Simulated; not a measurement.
# Al₂H₂ (singlet): from Hartree-Fock to the top rungs at distance Al1–H3 = 3.533 Å, 6-31G

How much of the correlation energy of Al₂H₂ (singlet) does each wave-function method recover here?

Program: an electronic-structure code, Gaussian basis. Level of theory: 6-31G, core rule «outside noble gas», up to 10 orbitals frozen. These are calculated values, not measurements.

Plan: UHF; CCSD(T) on RHF; CCSD(T) on UHF; BCCD(T) on RHF; CISD; CCSDT(Q) on RHF; CCSDT(Q) on UHF; CCSDTQ on RHF; CASSCF and MRCISD+Q, 2 electrons in 2 orbitals; CASSCF and NEVPT2, 2 electrons in 2 orbitals; CASSCF and MRCISD+Q, 8 electrons in 10 orbitals; CASSCF and NEVPT2, 8 electrons in 10 orbitals; Full CI.

20 further runs of the same task are left out: 13 that didn't finish, 7 set aside as unsound or not needed.

### 1 The geometry

The geometry derives from a PBE0/def2-TZVP stationary point (not a proven minimum). One bond is set to the value named and the two fragments are kept rigid.

4 atoms, charge 0, spin multiplicity 1.

Atoms are counted from 1 here; the program's logs count them from 0.

Bond lengths: Al1–Al2 2.635 Å, Al2–H4 1.622 Å. Angles: Al1–Al2–H4 120.2°.

### 2 UHF

Contents of in.yaml:

```yaml
crystal:
  periodic: [false, false, false]
  atoms:
    - {symbol: Al, position_ang: [0.000000, -0.181014, 1.287733]}
    - {symbol: Al, position_ang: [0.000000, 0.125994, -1.329045]}
    - {symbol: H, position_ang: [0.000000, 2.644261, 3.409032]}
    - {symbol: H, position_ang: [0.000000, -1.171408, -2.303172]}
basis:
  gaussian: {orbitals: 6-31G}
magnetization: {spin_polarized: true, initial_magnetization: 0}
hamiltonian: {xc: hf}
output: {orbitals: {seedname: orbitals}}
```

Launch:

```bash
$ dft run in.yaml --threads 1 --pin off --events-out ev --progress --plain --max-ram 2393MiB
```

After this run come: CCSD(T) on RHF; CCSD(T) on UHF; BCCD(T) on RHF; CISD; CCSDT(Q) on RHF; CCSDT(Q) on UHF; CCSDTQ on RHF; CASSCF and MRCISD+Q, 2 electrons in 2 orbitals; CASSCF and NEVPT2, 2 electrons in 2 orbitals; CASSCF and MRCISD+Q, 8 electrons in 10 orbitals; CASSCF and NEVPT2, 8 electrons in 10 orbitals; Full CI.

**Question.** What will the summary of the whole plan be? Wanted: FCI below the RHF energy; RMP2 from FCI; UMP2 from FCI; RCCSD from FCI; RCCSD(T) from FCI; UCCSD(T) from FCI; RCCSDT(Q) from FCI; UCCSDT(Q) from FCI; NEVPT2 pair from FCI.

As calculated:

```
                         quantity                                                                                               value
         FCI below the RHF energy                                                                                          -4.3779 eV
                    RMP2 from FCI                                                                                     +44.44 kcal/mol
                    UMP2 from FCI                                                                                     +23.47 kcal/mol
                   RCCSD from FCI                                                                                      +6.20 kcal/mol
                RCCSD(T) from FCI                                                                                      +0.01 kcal/mol
                UCCSD(T) from FCI                                                                                      +2.85 kcal/mol
               RCCSDT(Q) from FCI                                                                                      -0.03 kcal/mol
               UCCSDT(Q) from FCI                                                                                      +0.41 kcal/mol
             NEVPT2 pair from FCI                                                                                     +19.70 kcal/mol
          NEVPT2 valence from FCI                                                                                      +3.96 kcal/mol
        MRCISD+Q valence from FCI                                                                                      +0.17 kcal/mol
levels within 1 kcal/mol (43 meV)  RCCSD(T), BCCD(T), RCCSDT, UCCSDT, RCCSDT(Q), UCCSDT(Q), RCCSDTQ, MRCISD valence, MRCISD+Q valence
                    T1 diagnostic                                                                                               0.097
   effectively unpaired electrons                                                                                                1.53
```

In words: RCCSD(T) lands +0.01 kcal/mol from the yardstick (0.0 % of the correlation energy). CCSD(T) misses by +0.01 kcal/mol on the restricted determinant and by +2.85 kcal/mol on the unrestricted one; the two need not hold the same state or core. With 1.5 effectively unpaired electrons against 0 the state is strongly multireference. Coupled cluster on one determinant still stays close here. Of the multireference levels listed MRCISD+Q valence comes nearest in total energy (+0.17 kcal/mol), which doesn't show that its space is the better one. These misses are within one basis, not against nature.

Time and hardware: 13 timed runs behind this (inputs of 4 atoms) needed 0.45 s to 1.9 min of wall time each (median 2.3 s), on one thread of Arm Neoverse V1. Of these: BCCD(T)/6-31G, 1.5 s; CCSD(T)/6-31G (2 runs), 1.7 to 6.5 s each; CCSDT(Q)/6-31G (2 runs), 2.3 to 14 s each; CCSDTQ/6-31G, 15 s. The times give a sense of scale, and aren't a controlled comparison. The hosts were shared with other jobs. The program was a development build.
